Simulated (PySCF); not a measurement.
The numbers are results of TPSSh-D3(BJ)/def2-TZVP // B3LYP-D3(BJ)/def2-TZVP (PySCF), not measurements. Isolated molecules, 0 K electronic values unless said otherwise. Excitations are Tamm–Dancoff values on a coarser integration grid. The basis has no diffuse functions, so Rydberg states are missing or too high.

Reference species (SMILES): `C1[C@H]2C[C@@H]12` (neutral, multiplicity 1).

- HOMO = -6.31 eV
- brightest of the four lowest singlets (TDA) = 7.79 eV

Changed species: `C1=CCC1`.

Question: Give the shifts of the HOMO and brightest of the four lowest singlets (TDA).

Answer: the HOMO decreases by 0.21 eV, to -6.52 eV; the brightest of the four lowest singlets (TDA) decreases by 0.09 eV, to 7.70 eV.
